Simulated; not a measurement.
**C2H4B−: structure from calculated spectroscopic constants**

These gas-phase data were calculated for one isomer of C2H4B− at B3LYP-D3(BJ)/def2-SVPD (harmonic, unscaled wavenumbers; equilibrium rotational constants with average atomic masses):

- rotational constants: 148.4, 7.473, 7.473 GHz
- all wavenumbers above 1500 cm⁻¹: 3112, 3112, 3060, 3058, 1704

Candidates:

(1) `C=[B-]=C`, a singlet
(2) `[BH2-]=C=C`, a singlet
(3) `[BH3-]C#C`, a singlet

Question: Assign the data to one candidate and say why.

Answer: Candidate (1). No mode falls between 3300 and 3560 cm⁻¹, where the ≡C–H stretch of (3) would stand. No mode falls between 2350 and 2900 cm⁻¹, where the B–H stretch of (2) would stand.

The same quantities for all candidates:

```
     rotational constants (GHz)   wavenumbers above 1500 cm⁻¹  E above the lowest, B3LYP-D3(BJ)/def2-SVPD (kcal/mol)
(1)         148.4, 7.473, 7.473  3112, 3112, 3060, 3058, 1704                                                    0.5
(2)         128.7, 8.269, 8.206  2954, 2943, 2418, 2404, 1821                                                    4.3
(3)           123, 7.912, 7.912  3444, 2290, 2289, 2285, 2086                                                    0.0
```

Each candidate is one conformer. Programs: an electronic-structure code.

Time and hardware: 6 timed runs behind this (inputs of 7 atoms) took 3.6 to 27 s of wall time each (median 15 s), on one thread of Intel Xeon 6975P-C (Granite Rapids). Launch command: `dft run input.yaml --threads 1 --pin off --max-ram 2610MiB --events-out events.jsonl --progress --plain --runs-dir runs`. The hosts were shared with other jobs. The program was a development build.
